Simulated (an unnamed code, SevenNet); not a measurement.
## Chalcopyrite CdGeAs2: formation enthalpy by level of theory

No measured value is used here.

| level (code) | value (eV/atom) |
|---|---|
| SevenNet-0 (SevenNet) | -0.104 |
| LDA (unnamed code) | -0.053 |
| PBE (unnamed code) | -0.097 |
| rVV10 (unnamed code) | -0.067 |
| r²SCAN (unnamed code) | -0.149 |
| HSE06 (unnamed code) | -0.155 |
| PBE0 (unnamed code) | -0.148 |

PBE, r²SCAN: an element that serves as reference relaxed to a cell well above its measured volume. PBE0: hybrids on metals are sensitive to the k mesh and can open a false gap. Values are at the level's own equilibrium cell; PBE0 at the r²SCAN cell. Cutoffs and k meshes differ between the levels. The unnamed code's density-functional and Hartree–Fock values are scalar-relativistic unless marked +SOC, with PAW data made under PBE.

Machine-learned potentials (SevenNet-0) are trained on DFT data, which may include these solids.

The unnamed code is a program for electronic structure.
